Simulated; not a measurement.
Pulling on the P1–P2 bond in P2 (multiplicity 1 held). Energies count from the point at 1.889 Å.


R- and RO- levels are restricted; in cc, def2 and unpolarised 6-31G sets they are followed outwards from rest. U- levels take the lowest unrestricted solution at each point, which mixes spins at long bonds. Full CI gives the lowest state of the spin. Levels need not reach the same state.

Frozen-core correlation.

Run with Gaussian orbitals. Each number belongs to the level named beside it.

The comparison value is 56.74 kcal/mol (FCI/6-31G). Full CI is exact for the correlated electrons in its own basis alone.

Q: Order these levels by the size of their error in the energy at R = 7.558 Å, against full CI in the same basis, smallest first: U-CCSD/6-31G, R-HF/6-31G, R-CCSD/6-31G, U-MP2/6-31G, U-HF/6-31G. Give each level's value less the comparison value.

A: U-CCSD/6-31G (-3.74 kcal/mol), U-MP2/6-31G (-25.37 kcal/mol), U-HF/6-31G (-64.20 kcal/mol), R-CCSD/6-31G (-70.46 kcal/mol), R-HF/6-31G (291.31 kcal/mol)

At 7.558 Å the R-CCSD curve has turned over and lies below its own energy at 1.889 Å, which is a failure of restricted coupled cluster for the broken bond and not the bond's true energy.

Doubts at one or more of the structures used: a spin-contaminated determinant (U-CCSD/6-31G, U-MP2/6-31G, U-HF/6-31G); T1 above 0.05 (U-CCSD/6-31G); a restricted determinant that unrestricted orbitals would lower (R-HF/6-31G, R-CCSD/6-31G); other coupled-cluster roots lie near (R-CCSD/6-31G).
